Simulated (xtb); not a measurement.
Cl4Si, triplet, at the geometry of the source list (a higher spin typed on purpose: for a closed-shell molecule this is an excited state). Base run: GFN0-xTB (xtb).

The xtb input:
```
$ xtb mol.xyz --gfn 0 --uhf 2 --json

# file mol.xyz
5

Cl    -1.18100000    -1.20450000    -1.10200000
Si     0.00000000     0.00000000     0.00000000
Cl    -0.78700000     1.85430000     0.04460000
Cl     0.12880000    -0.72030000     1.87740000
Cl     1.83920000     0.07050000    -0.82000000
```

The base run was repeated with changes; each row names its change, and settings that it needs were set with it.

```json
[
 {"change": "base", "ΔE vs base (mEh)": "0.000"},
 {"change": "acc = 1000", "ΔE vs base (mEh)": "0.000"},
 {"change": "acc = 30", "ΔE vs base (mEh)": "0.000"}
]
```
